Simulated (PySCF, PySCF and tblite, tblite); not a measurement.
# 1,3-Pentadiene, (E)- (C₅H₈): conformers and averaged spectra, part 2 of 2

PySCF and tblite. Atoms count from 0. The steps go on from the part before.

## (9) Couplings, conformer 1: B3LYP/6-31G*+pcJ-1

What the job is given:

```
{"job": {"xc": "B3LYP", "basis": {"default": "6-31G*", "H": "pcJ-1"}, "nuclei": ["H", "F", "P", "Si", "B"], "kind": "j"}, "charge": 0, "multiplicity": 1}
C      2.624182     0.472363     0.687821
C      1.542374    -0.258025     0.381641
C      0.193793     0.269876     0.274868
C     -0.884062    -0.470408    -0.033315
C     -2.277204     0.042213    -0.150527
H      3.618087     0.024244     0.755507
H      2.546744     1.546950     0.881397
H      1.658715    -1.332705     0.194003
H      0.068031     1.344454     0.461368
H     -0.737735    -1.543342    -0.216544
H     -2.686811    -0.142245    -1.158461
H     -2.331837     1.122669     0.048108
H     -2.952443    -0.470978     0.555400
```

Standard output:

```text
coarse grid: 10392 points
cycle   1  E = -195.3129907390  dE =  3.600e-01  |g| = 4.087e-01  |ddm| = 2.994e+00
cycle   2  E = -195.3108369508  dE =  2.154e-03  |g| = 4.228e-01  |ddm| = 8.141e-01
cycle   3  E = -195.3616809153  dE = -5.084e-02  |g| = 3.719e-02  |ddm| = 4.349e-01
cycle   4  E = -195.3617252139  dE = -4.430e-05  |g| = 3.497e-02  |ddm| = 5.943e-02
cycle   5  E = -195.3620465320  dE = -3.213e-04  |g| = 5.165e-03  |ddm| = 3.241e-02
cycle   6  E = -195.3620528053  dE = -6.273e-06  |g| = 1.901e-03  |ddm| = 5.925e-03
final grid: 99016 points
cycle   7  E = -195.3217278198  dE = -2.202e-05  |g| = 6.875e-03  |ddm| = 1.990e-02
cycle   8  E = -195.3217114636  dE =  1.636e-05  |g| = 1.015e-02  |ddm| = 1.566e-02
cycle   9  E = -195.3217400307  dE = -2.857e-05  |g| = 2.171e-03  |ddm| = 1.060e-02
cycle  10  E = -195.3217413560  dE = -1.325e-06  |g| = 1.459e-04  |ddm| = 1.935e-03
cycle  11  E = -195.3217413574  dE = -1.383e-09  |g| = 1.286e-04  |ddm| = 2.220e-04
cycle  12  E = -195.3217413615  dE = -4.070e-09  |g| = 2.884e-05  |ddm| = 1.160e-04
cycle  13  E = -195.3217413617  dE = -2.102e-10  |g| = 5.886e-06  |ddm| = 2.917e-05
converged SCF energy = -195.3217413617

Indirect spin-spin couplings (Hz)
  i      j    bonds     total        FC       PSO       DSO        SD
  5 H    6 H    2      1.299     2.000     2.817    -3.518         -
  5 H    7 H    3     11.238    11.720     0.167    -0.649         -
  5 H    8 H    4     -1.641    -0.987     1.037    -1.691         -
  5 H    9 H    5      0.873     1.156     0.572    -0.855         -
  5 H   10 H    6     -2.428    -2.150     0.526    -0.805         -
  5 H   11 H    6     -0.263     0.005     0.528    -0.797         -
  5 H   12 H    6     -2.427    -2.149     0.526    -0.805         -
  6 H    7 H    3     16.756    18.310     1.690    -3.245         -
  6 H    8 H    4     -0.582    -0.984    -0.852     1.254         -
  6 H    9 H    5      0.734     1.155     0.802    -1.224         -
  6 H   10 H    6     -2.298    -2.067     0.436    -0.667         -
  6 H   12 H    6     -2.296    -2.065     0.437    -0.668         -
  7 H    8 H    3     10.454    11.552     1.834    -2.932         -
  7 H    9 H    4     -0.494    -1.013    -1.006     1.524         -
  7 H   10 H    5      0.820     1.051     0.520    -0.751         -
  7 H   11 H    5     -0.287     0.083     0.766    -1.136         -
  7 H   12 H    5      0.819     1.050     0.521    -0.751         -
  8 H    9 H    3     14.424    15.925     1.665    -3.165         -
  8 H   10 H    4     -3.530    -3.126     0.760    -1.164         -
  8 H   12 H    4     -3.525    -3.121     0.761    -1.165         -
  9 H   10 H    3      5.084     5.277     0.619    -0.812         -
  9 H   11 H    3     13.419    14.439     1.904    -2.924         -
  9 H   12 H    3      5.081     5.275     0.619    -0.812         -
 10 H   11 H    2    -14.243   -13.726     2.150    -2.667         -
 10 H   12 H    2    -22.663   -22.261     2.171    -2.572         -
 11 H   12 H    2    -14.228   -13.711     2.151    -2.668         -
```

It took 11 s on 1 thread of Arm Neoverse V1, shared host.

In short: HOMO -5.96 eV, LUMO -0.48 eV; dipole 0.59 D.

## (10) Couplings, conformer 2: B3LYP/6-31G*+pcJ-1

What the job is given:

```
{"job": {"xc": "B3LYP", "basis": {"default": "6-31G*", "H": "pcJ-1"}, "nuclei": ["H", "F", "P", "Si", "B"], "kind": "j"}, "charge": 0, "multiplicity": 1}
C     -2.344280     0.334870    -0.461797
C     -1.635837    -0.719060    -0.035267
C     -0.237872    -0.700154     0.398940
C      0.707039     0.151572    -0.028576
C      2.119448     0.170532     0.445405
H     -3.380020     0.225610    -0.792194
H     -1.917474     1.342243    -0.484345
H     -2.136002    -1.694020     0.015862
H      0.050716    -1.471984     1.123912
H      0.436416     0.888327    -0.795972
H      2.373387     1.146172     0.894234
H      2.824592     0.022213    -0.389998
H      2.308220    -0.609131     1.198017
```

Standard output:

```text
coarse grid: 10392 points
cycle   1  E = -195.3061831707  dE =  3.568e-01  |g| = 4.125e-01  |ddm| = 2.982e+00
cycle   2  E = -195.3032476203  dE =  2.936e-03  |g| = 4.298e-01  |ddm| = 8.231e-01
cycle   3  E = -195.3557558207  dE = -5.251e-02  |g| = 1.576e-02  |ddm| = 4.328e-01
cycle   4  E = -195.3557671586  dE = -1.134e-05  |g| = 1.456e-02  |ddm| = 2.430e-02
cycle   5  E = -195.3558141025  dE = -4.694e-05  |g| = 5.067e-03  |ddm| = 1.506e-02
cycle   6  E = -195.3558206439  dE = -6.541e-06  |g| = 1.217e-03  |ddm| = 5.263e-03
final grid: 99016 points
cycle   7  E = -195.3161157500  dE = -2.496e-05  |g| = 6.117e-03  |ddm| = 2.195e-02
cycle   8  E = -195.3161109991  dE =  4.751e-06  |g| = 7.452e-03  |ddm| = 1.170e-02
cycle   9  E = -195.3161255589  dE = -1.456e-05  |g| = 1.481e-03  |ddm| = 6.969e-03
cycle  10  E = -195.3161261559  dE = -5.969e-07  |g| = 1.590e-04  |ddm| = 1.425e-03
cycle  11  E = -195.3161261611  dE = -5.272e-09  |g| = 7.182e-05  |ddm| = 1.734e-04
cycle  12  E = -195.3161261623  dE = -1.218e-09  |g| = 2.551e-05  |ddm| = 7.801e-05
cycle  13  E = -195.3161261625  dE = -1.652e-10  |g| = 8.204e-06  |ddm| = 2.739e-05
converged SCF energy = -195.3161261625

Indirect spin-spin couplings (Hz)
  i      j    bonds     total        FC       PSO       DSO        SD
  5 H    6 H    2      1.499     2.180     2.771    -3.451         -
  5 H    7 H    3     11.999    12.480     0.147    -0.627         -
  5 H    8 H    4     -0.980    -0.380     1.106    -1.706         -
  5 H    9 H    5      0.519     0.872     0.555    -0.908         -
  5 H   10 H    6     -1.919    -1.631     0.556    -0.843         -
  5 H   11 H    6     -1.922    -1.627     0.582    -0.877         -
  5 H   12 H    6     -0.222     0.108     0.624    -0.954         -
  6 H    7 H    3     17.374    18.932     1.687    -3.245         -
  6 H    8 H    4     -2.270    -1.636     1.039    -1.673         -
  6 H    9 H    5      1.378     0.711    -1.431     2.099         -
  6 H   10 H    6     -1.797    -1.761     0.011    -0.047         -
  6 H   11 H    6     -1.709    -1.536     0.364    -0.537         -
  6 H   12 H    6     -0.169     0.083     0.486    -0.738         -
  7 H    8 H    3      6.571     6.523     0.283    -0.235         -
  7 H    9 H    4     -2.179    -1.575     1.034    -1.638         -
  7 H   10 H    5      1.296     1.682     0.783    -1.169         -
  7 H   11 H    5      2.416     2.733     0.654    -0.971         -
  7 H   12 H    5     -0.161     0.053     0.507    -0.721         -
  8 H    9 H    3     15.026    16.535     1.658    -3.167         -
  8 H   10 H    4     -3.922    -3.505     0.782    -1.199         -
  8 H   11 H    4     -3.946    -3.542     0.756    -1.160         -
  9 H   10 H    3      4.936     5.122     0.609    -0.795         -
  9 H   11 H    3      5.067     5.235     0.579    -0.748         -
  9 H   12 H    3     13.430    14.436     1.887    -2.893         -
 10 H   11 H    2    -22.306   -21.904     2.164    -2.566         -
 10 H   12 H    2    -14.537   -14.026     2.138    -2.649         -
 11 H   12 H    2    -13.792   -13.267     2.151    -2.675         -
```

It took 12 s on 1 thread of Arm Neoverse V1, shared host.

In short: HOMO -6.02 eV, LUMO -0.53 eV; dipole 0.46 D.

## (11) Excited states, conformer 1: CAM-B3LYP/def2-SVPD

What the job is given:

```
{"job": {"xc": "CAM-B3LYP", "basis": "def2-SVPD", "nstates": 6, "ntriplets": 0, "kind": "uv"}, "charge": 0, "multiplicity": 1}
C      2.624182     0.472363     0.687821
C      1.542374    -0.258025     0.381641
C      0.193793     0.269876     0.274868
C     -0.884062    -0.470408    -0.033315
C     -2.277204     0.042213    -0.150527
H      3.618087     0.024244     0.755507
H      2.546744     1.546950     0.881397
H      1.658715    -1.332705     0.194003
H      0.068031     1.344454     0.461368
H     -0.737735    -1.543342    -0.216544
H     -2.686811    -0.142245    -1.158461
H     -2.331837     1.122669     0.048108
H     -2.952443    -0.470978     0.555400
```

Standard output:

```text
coarse grid: 10392 points
cycle   1  E = -194.9903374333  dE =  4.582e-01  |g| = 2.583e-01  |ddm| = 5.695e+00
cycle   2  E = -195.0035827152  dE = -1.325e-02  |g| = 1.761e-01  |ddm| = 8.891e-01
cycle   3  E = -195.0118728149  dE = -8.290e-03  |g| = 2.862e-02  |ddm| = 3.512e-01
cycle   4  E = -195.0120313515  dE = -1.585e-04  |g| = 2.095e-02  |ddm| = 8.376e-02
cycle   5  E = -195.0121424919  dE = -1.111e-04  |g| = 1.677e-03  |ddm| = 3.485e-02
cycle   6  E = -195.0121437973  dE = -1.305e-06  |g| = 6.097e-04  |ddm| = 6.383e-03
final grid: 99016 points
cycle   7  E = -195.0539711573  dE = -2.462e-05  |g| = 2.782e-03  |ddm| = 9.962e-02
cycle   8  E = -195.0539720115  dE = -8.542e-07  |g| = 2.249e-03  |ddm| = 1.212e-02
cycle   9  E = -195.0539733487  dE = -1.337e-06  |g| = 2.084e-04  |ddm| = 3.899e-03
cycle  10  E = -195.0539733543  dE = -5.623e-09  |g| = 1.655e-04  |ddm| = 6.572e-04
cycle  11  E = -195.0539733617  dE = -7.324e-09  |g| = 1.677e-05  |ddm| = 2.899e-04
cycle  12  E = -195.0539733617  dE = -8.157e-11  |g| = 5.142e-06  |ddm| = 5.009e-05
converged SCF energy = -195.0539733617

Static polarisability (au): isotropic 69.846, principal 44.410 56.060 109.067

Singlet excitations
state   eV       nm        f      main configurations
  1   5.7916    214.1   0.83252   H->L 0.98
  2   6.5363    189.7   0.00161   H->L+1 0.68, H->L+2 0.16, H->L+3 0.11
  3   6.6602    186.2   0.00080   H->L+2 0.81, H->L+1 0.11
  4   6.9417    178.6   0.01482   H->L+3 0.79, H->L+1 0.13
  5   7.2094    172.0   0.00061   H->L+4 0.90, H-1->L 0.08
  6   7.5223    164.8   0.00114   H-2->L 0.96
```

Run time: 18 s. Hardware: 1 thread of Arm Neoverse V1, shared host.

Key values: HOMO -7.69 eV, LUMO 0.43 eV; dipole 0.66 D; S1 5.79 eV.

## (12) Excited states, conformer 2: CAM-B3LYP/def2-SVPD

What the job is given:

```
{"job": {"xc": "CAM-B3LYP", "basis": "def2-SVPD", "nstates": 6, "ntriplets": 0, "kind": "uv"}, "charge": 0, "multiplicity": 1}
C     -2.344280     0.334870    -0.461797
C     -1.635837    -0.719060    -0.035267
C     -0.237872    -0.700154     0.398940
C      0.707039     0.151572    -0.028576
C      2.119448     0.170532     0.445405
H     -3.380020     0.225610    -0.792194
H     -1.917474     1.342243    -0.484345
H     -2.136002    -1.694020     0.015862
H      0.050716    -1.471984     1.123912
H      0.436416     0.888327    -0.795972
H      2.373387     1.146172     0.894234
H      2.824592     0.022213    -0.389998
H      2.308220    -0.609131     1.198017
```

Standard output:

```text
coarse grid: 10392 points
cycle   1  E = -194.9846701017  dE =  4.525e-01  |g| = 2.621e-01  |ddm| = 5.903e+00
cycle   2  E = -194.9977678371  dE = -1.310e-02  |g| = 1.800e-01  |ddm| = 1.006e+00
cycle   3  E = -195.0064710718  dE = -8.703e-03  |g| = 2.216e-02  |ddm| = 3.837e-01
cycle   4  E = -195.0066299950  dE = -1.589e-04  |g| = 8.976e-03  |ddm| = 8.118e-02
cycle   5  E = -195.0066496990  dE = -1.970e-05  |g| = 2.219e-03  |ddm| = 1.724e-02
cycle   6  E = -195.0066514441  dE = -1.745e-06  |g| = 4.432e-04  |ddm| = 6.840e-03
final grid: 99016 points
cycle   7  E = -195.0488532036  dE = -2.425e-05  |g| = 2.846e-03  |ddm| = 7.227e-02
cycle   8  E = -195.0488540832  dE = -8.796e-07  |g| = 2.351e-03  |ddm| = 1.275e-02
cycle   9  E = -195.0488555645  dE = -1.481e-06  |g| = 2.183e-04  |ddm| = 4.502e-03
cycle  10  E = -195.0488555726  dE = -8.056e-09  |g| = 1.636e-04  |ddm| = 6.225e-04
cycle  11  E = -195.0488555796  dE = -6.995e-09  |g| = 1.108e-05  |ddm| = 3.140e-04
cycle  12  E = -195.0488555797  dE = -5.457e-11  |g| = 5.380e-06  |ddm| = 5.788e-05
converged SCF energy = -195.0488555797

Static polarisability (au): isotropic 65.795, principal 45.115 61.947 90.323

Singlet excitations
state   eV       nm        f      main configurations
  1   5.3780    230.5   0.36725   H->L 0.98
  2   6.5142    190.3   0.00291   H->L+1 0.82
  3   6.8381    181.3   0.00354   H->L+2 0.51, H->L+3 0.40
  4   7.1168    174.2   0.01262   H->L+3 0.40, H->L+2 0.39, H->L+1 0.11
  5   7.1955    172.3   0.01751   H-1->L 0.61, H->L+5 0.17
  6   7.4900    165.5   0.00144   H-2->L 0.95
```

Wall time 15 s (1 thread of Arm Neoverse V1, shared host).

This run: HOMO -7.79 eV, LUMO 0.33 eV; dipole 0.54 D; S1 5.38 eV.

## (13) Boltzmann average: properties at PBE0/pcSseg-1

What the job is given:

```
{"job": {"study": "conf", "smiles": "C=C/C=C/C", "search": {"seed": 6850, "n_embed": 60, "ff_keep": 14, "window": 3.0, "nmax": 3, "temps": [220, 260, 298.15, 340, 380], "t_ref": 298.15, "order": 0.001, "geom": true}, "level": {"nmr": {"xc": "PBE0", "basis": "pcSseg-1"}, "sp": {"xc": "TPSS", "basis": "def2-TZVP"}, "j": {"xc": "B3LYP", "basis": {"default": "6-31G*", "H": "pcJ-1"}, "nuclei": ["H", "F", "P", "Si", "B"]}, "uv": {"xc": "CAM-B3LYP", "basis": "def2-SVPD", "nstates": 6, "ntriplets": 0}}, "kind": "conf"}, "charge": 0, "multiplicity": 1}
C      2.624182     0.472363     0.687821
C      1.542374    -0.258025     0.381641
C      0.193793     0.269876     0.274868
C     -0.884062    -0.470408    -0.033315
C     -2.277204     0.042213    -0.150527
H      3.618087     0.024244     0.755507
H      2.546744     1.546950     0.881397
H      1.658715    -1.332705     0.194003
H      0.068031     1.344454     0.461368
H     -0.737735    -1.543342    -0.216544
H     -2.686811    -0.142245    -1.158461
H     -2.331837     1.122669     0.048108
H     -2.952443    -0.470978     0.555400
```

Standard output:

```text
conformer  sym    E(xTB)   E(DFT)   G(298.15 K)  weight  dipole/D
    1     Cs      0.000    0.000    0.000   0.9933    0.683
    2     C1      2.117    3.590    2.965   0.0067    0.556

mean shielding (ppm) by class
class atoms           220 K      260 K   298.15 K      340 K      380 K
  0 C  0             62.262     62.267     62.274     62.289     62.308
  1 C  1             38.805      38.81      38.82     38.838     38.862
  2 C  2             44.246     44.254     44.268     44.295     44.331
  3 C  3             45.364     45.372     45.388     45.417     45.456
  4 C  4            162.853    162.852    162.851    162.849    162.847
  5 H  5             26.061     26.061     26.061     26.061     26.062
  6 H  6             25.967     25.967     25.965     25.963     25.959
  7 H  7             24.908     24.908     24.908     24.909      24.91
  8 H  8             25.093     25.094     25.094     25.096     25.098
  9 H  9             25.482     25.481      25.48     25.477     25.473
 10 H  10,11,12      29.386     29.386     29.386     29.386     29.386
```

It took 2.2 min on 1 thread of Arm Neoverse V1, shared host. This counts the runs that the step sums up.

The search (ETKDG and KDG, MMFF94s, GFN2-xTB) embedded 60 structures, kept 2 distinct ones after the force field and 2 after xTB; 2 were carried on (window 3.0 kcal/mol at the search's own energies). Energies: TPSS/def2-TZVP with D3(BJ).

The conformers at 298 K:

```csv
no.,group,mirror pair,ΔE xTB,ΔE DFT,ΔG,weight (%),μ (D),C0–C1–C2–C3 (°),"A, B, C (GHz)"
1,Cs,no,0.00,0.00,0.00,99.3,0.68,180,"28.64, 2.16, 2.03"
2,C1,yes,2.12,3.59,2.96,0.7,0.56,-29,"18.11, 2.49, 2.24"
```

Energies in kcal/mol. ΔG holds xTB vibrations and rotation, symmetry numbers and mirror pairs.

Weights (%) by temperature:

```csv
no.,220 K,260 K,298 K,340 K,380 K
1,99.9,99.7,99.3,98.6,97.7
2,0.1,0.3,0.7,1.4,2.3
```

How the weights hang on the way they are made:

```csv
scheme,1,2,mean μ (D)
DFT free energy,99,1,0.68
"DFT energy, symmetry counted",100,0,0.68
DFT energy alone,100,0,0.68
"xTB energy, symmetry counted",95,5,0.68
xTB free energy,93,7,0.67
lowest conformer only,100,0,0.68
equal weights,50,50,0.62
conformers found from three starts alone,100,0,0.68
```

Shifts against references run at the same level (¹³C TMS 184.4, ¹H TMS 31.27 ppm of shielding), by class of atoms, at 298 K:

```csv
atoms,environment,no. 1,no. 2,average
C1,alkene CH,145.6,143.0,145.6
C2,alkene CH,140.2,136.3,140.1
C3,alkene CH,139.0,134.9,139.0
C0,terminal =CH2 carbon,122.1,120.1,122.1
C4,allylic methyl carbon,21.6,21.8,21.6
H7,hydrogen on an alkene CH,6.36,6.25,6.36
H8,hydrogen on an alkene CH,6.17,5.98,6.17
H9,hydrogen on an alkene CH,5.79,6.19,5.79
H6,hydrogen on a terminal =CH2 carbon,5.30,5.66,5.30
H5,hydrogen on a terminal =CH2 carbon,5.21,5.19,5.21
"H10, H11, H12",hydrogen on an allylic methyl carbon,1.88,1.88,1.88
```

Couplings (Hz, B3LYP/6-31G*+pcJ-1; one pair named for each class), from conformers that hold 100 % of the weight:

```csv
pair,bonds,no. 1,no. 2,average
H10–H11,2,-17.0,-16.9,-17.0
H5–H6,2,1.3,1.5,1.3
H6–H7,3,16.8,17.4,16.8
H8–H9,3,14.4,15.0,14.4
H5–H7,3,11.2,12.0,11.2
H7–H8,3,10.4,6.6,10.4
H9–H10,3,7.9,7.8,7.9
H8–H10,4,-2.4,-2.6,-2.4
H5–H8,4,-1.6,-1.0,-1.6
H6–H8,4,-0.6,-2.3,-0.6
H7–H9,4,-0.5,-2.2,-0.5
```

Effective distances for nuclear Overhauser effects, ⟨r⁻⁶⟩^(−1/6) over all pairs of two classes (Å): H5···H6 1.87; H7···H9 2.44; H5···H7 2.45; H6···H8 2.52; H9···H10 2.69; H8···H10 2.84; H8···H9 3.07; H6···H7 3.09.

Lowest and brightest singlet by conformer (CAM-B3LYP/def2-SVPD): no. 1 5.79 and 5.79 eV; no. 2 5.38 and 5.38 eV.

## (14) What came out

What follows sums up all 2 parts.

| quantity | value |
| --- | --- |
| conformers | 2; the first in weight is no. 1 (Cs), 99 % at 298 K |
| root-mean-square dipole | 0.68 D |
| averaged ¹³C shifts (PBE0/pcSseg-1) | 145.6, 140.1, 139.0, 122.1, 21.6 ppm |
| averaged ¹H shifts (PBE0/pcSseg-1) | 6.36, 6.17, 5.79, 5.30, 5.21, 1.88 ppm |

**Reading.** At 298 K conformer 1 holds 99 % of the ensemble (100 % at 220 K, 98 % at 380 K). Among vicinal couplings, H7–H8 differs most between the conformers listed (10.4 for no. 1, 6.6 for no. 2; average 10.4 Hz).
